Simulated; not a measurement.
Write a Python script for the program through its Python package that makes a single point in a Gaussian basis of C2H4F3N, SMILES CNC(F)(F)F. Level of theory: MP2, cc-pVDZ basis, multiplicity 1.

```xyz
10

C     0.0019   -1.1413    0.5454
N     0.4865   -0.2524   -0.5170
C    -0.2310    1.0144   -0.5508
F    -1.4411    0.8688   -0.7730
F     0.3215    1.7842   -1.5249
F    -0.0369    1.6709    0.6364
H     0.0796   -0.6363    1.5273
H     0.5417   -2.0258    0.5448
H    -1.0959   -1.3197    0.3976
H     1.4567   -0.0140   -0.2828
```

The script, `c2h4f3n_energy.py`:
```python
# -*- coding: utf-8 -*-
from pathlib import Path
import json

import dft as az

GEOMETRY = """
C     0.00190   -1.14130    0.54540
N     0.48650   -0.25240   -0.51700
C    -0.23100    1.01440   -0.55080
F    -1.44110    0.86880   -0.77300
F     0.32150    1.78420   -1.52490
F    -0.03690    1.67090    0.63640
H     0.07960   -0.63630    1.52730
H     0.54170   -2.02580    0.54480
H    -1.09590   -1.31970    0.39760
H     1.45670   -0.01400   -0.28280
"""

geometry = az.Crystal.molecule()
for line in GEOMETRY.strip().splitlines():
    symbol, *xyz = line.split()
    geometry = geometry.atom(symbol, [float(v) for v in xyz])

model = geometry.calculation().basis(gaussian="cc-pVDZ").correlation("mp2").orbitals()
outcome = model.run(runs_dir="c2h4f3n_runs")
report = outcome.report

print("reference energy %16.6f eV" % report["reference_energy_ev"])
print("total energy     %16.6f eV" % report["free_energy_ev"])
print("occupied orbitals outside the frozen core (up, down):", report["n_occupied"], " frozen:", report["n_frozen"], " virtual:", report["n_virtual"])

print("correlation energy", round(report["free_energy_ev"] - report["reference_energy_ev"], 5), "eV")
cluster = report["correlation"].get("coupled_cluster")
if cluster:
    print("cycles", cluster["cycles"], " T1 diagnostic", round(cluster["t1_diagnostic"], 4), " largest double", round(cluster["largest_double"], 4))

lines = Path(report["orbitals_path"]).read_text().splitlines()
field_of = lambda key: [line.split("=")[1].strip() for line in lines if line.startswith(key)]
orbitals = [(27.211386 * float(e), s, float(n)) for e, s, n in zip(field_of("Ene="), field_of("Spin="), field_of("Occup="))]
homo = max(e for e, _, n in orbitals if n > 0.5)
lumo = min(e for e, _, n in orbitals if n < 0.5)
print(f"HOMO {homo:.3f} eV, LUMO {lumo:.3f} eV, gap {lumo - homo:.3f} eV")
with open("c2h4f3n.json", "w") as handle:
    json.dump({k: report[k] for k in ("free_energy_ev", "reference_energy_ev", "n_occupied", "n_virtual")}, handle, indent=1)
```

```console
$ python c2h4f3n_energy.py
reference energy    -11724.138900 eV
total energy        -11751.269926 eV
occupied orbitals outside the frozen core (up, down): [19, 19]  frozen: 6  virtual: [79, 79]
correlation energy -27.13103 eV
HOMO -11.684 eV, LUMO 4.969 eV, gap 16.652 eV
```

`c2h4f3n.json`, as written:
```json
{
 "free_energy_ev": -11751.26992608402,
 "reference_energy_ev": -11724.138900141534,
 "n_occupied": [
  19,
  19
 ],
 "n_virtual": [
  79,
  79
 ]
}
```

Total energies depend on the basis set; only differences at equal settings carry meaning. The geometry is a force-field or estimated start, not a minimum of this method, and the basis set is short of its limit. Levels such as HOMO and LUMO are orbital energies: in Hartree-Fock the gap is too wide and the LUMO hangs on the basis. Inner cores stay frozen, so this is valence correlation. Hardware and time: 2.2 s on 1 thread of Arm Neoverse V1, on a shared host, peak memory 0.23 GiB.

(A comment or docstring line of the script was reworded after the run, the code is as it ran; lines on the test bed's own set-up are left out of the output.)
